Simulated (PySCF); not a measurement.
These are B3LYP-D3(BJ)/def2-TZVP // PBE0-D3(BJ)/def2-TZVP (PySCF) values and carry that method's errors. Gas-phase values, no solvent. One relaxed conformer stands for a flexible species; it need not be the lowest. B3LYP has the VWN-RPA correlation part, as in Gaussian. Excitations are Tamm–Dancoff values on a coarser integration grid. The basis has no diffuse functions, so Rydberg states are missing or too high.

Reference species (SMILES): `CC(C)=C` (neutral, multiplicity 1).

```json
{
  "HOMO–LUMO gap": "7.14 eV",
  "brightest of the four lowest singlets (TDA)": "7.61 eV",
  "HOMO": "-6.83 eV"
}
```

Changed species: `C(C)C=C` (C–C–C–C torsion 120°).

Give the shifts of the HOMO–LUMO gap, brightest of the four lowest singlets (TDA) and HOMO.

the HOMO–LUMO gap increases by 0.15 eV, to 7.29 eV; the brightest of the four lowest singlets (TDA) goes up by 0.18 eV, to 7.79 eV; the HOMO decreases by 0.32 eV, to -7.15 eV.
